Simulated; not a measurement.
Someone proposes this structure and relaxes it. [CH3O]+ (intended: SMILES C=[OH+]), all coordinates scaled by 1.25.

```xyz
5

C     -0.4944     0.0011     0.0070
O      0.9105    -0.6000     0.0070
H     -1.5511    -0.8776     0.0500
H     -0.7785     1.3438    -0.0300
H      1.9135     0.1327    -0.0340
```
Charge +1, spin multiplicity 1.

Calculation: B3LYP (VWN5)-D3(BJ)/def2-TZVP, restricted as run.

After 8 energy evaluations the energy has fallen by 99.1 kcal/mol and the intended bonds are there. Against the start: Newly counted as bonds: C1–H3 (1.37 → 1.09 Å), C1–H4 (1.37 → 1.09 Å), O2–H5 (1.24 → 0.98 Å). The end point (Cs): minimum.

Final geometry:
Bonds (Å): C1–O2 1.245, C1–H3 1.090, C1–H4 1.092, O2–H5 0.985; angles (°): O2–C1–H3 115.9, O2–C1–H4 121.8, H3–C1–H4 122.3, C1–O2–H5 116.4.

Bonds are judged by distance (1.2 times the sum of covalent radii, 1.32 for bridging hydrogen, 1.5 where pieces are held stiffly; atoms across a flat four-ring of two O, N, S or halogen bridges, and doubly bridged s-block atoms, are not joined).
